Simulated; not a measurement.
Two structures of C3H8O, closed shell, reached by relaxing down either side of one saddle point (PBE0-D4/def2-TZVP). Energies are electronic, without zero-point energy. Computed with an electronic-structure code (basis: def2-TZVPP and def2-QZVPP); correlated methods freeze the cores. Extrapolation: Hartree–Fock as exp(−7.88 √X), correlation as X^−2.97. First:

```
12
angstrom
O -1.1316 -0.3028 -0.1579
C -0.5056 -1.0796 -1.1402
C -0.3790 0.8154 0.2487
H -1.0721 1.4437 0.8137
H -0.0590 1.3893 -0.6350
C 0.8199 0.4683 1.1091
H 1.5678 -0.1069 0.5594
H 1.3026 1.3829 1.4622
H 0.5087 -0.1137 1.9792
H 0.3927 -1.5882 -0.7675
H -1.2217 -1.8373 -1.4601
H -0.2225 -0.4713 -2.0116
```

Second:

```
12
angstrom
O -1.4598 -0.8290 -0.1909
C -0.7543 -1.5336 -1.1817
C 0.5732 1.7569 0.5106
H -0.2031 2.4545 0.8058
H 0.9607 1.8570 -0.4978
C 1.0284 0.8299 1.3412
H 1.8070 0.1345 1.0460
H 0.6439 0.7313 2.3507
H -0.8627 -0.1793 0.1962
H -0.4013 -0.8801 -1.9903
H 0.1079 -2.0786 -0.7753
H -1.4399 -2.2637 -1.6145
```

Q: Which bonds change from the first to the second?

A: C₃H₈O (CCOC) → CH₄O ([CH3][OH]) + C₂H₄ (C=C); bonds formed: O1–H9; bonds broken: O1–C3, C6–H9.

Q: Give the saddle point's structure and its height above each. (To be estimated.)

A: By the calculation: 69.83 kcal/mol above the first and 54.88 kcal/mol above the second (CCSD(T) at an estimated basis limit (MP2 extrapolated from triple and quadruple zeta, plus CCSD(T) − MP2 in triple zeta)).
```csv
atom,x (Å),y (Å),z (Å)
O1,-0.8661,-0.4352,0.0658
C2,-0.6384,-1.1931,-1.0946
C3,0.0584,1.1337,0.2122
H4,-0.7990,1.7639,0.4201
H5,0.4309,1.2024,-0.8063
C6,0.8976,0.6805,1.2538
H7,1.9342,0.4642,1.0216
H8,0.6978,1.0200,2.2633
H9,0.0345,-0.4237,0.8963
H10,0.4290,-1.2173,-1.3613
H11,-0.9783,-2.2203,-0.9361
H12,-1.2005,-0.7753,-1.9348
```

The T1 diagnostic stays at or below 0.017.

Labels in which every atom is bracketed show which atoms are joined, not bond orders.

For scale, one of the runs: CCSD(T)/def2-TZVPP, 236 basis functions (an equivalent command: `dft run in.yaml --threads 4`). The run took 100 s on 4 CPU threads (shared host), with 4.6 GiB of host memory at its peak.
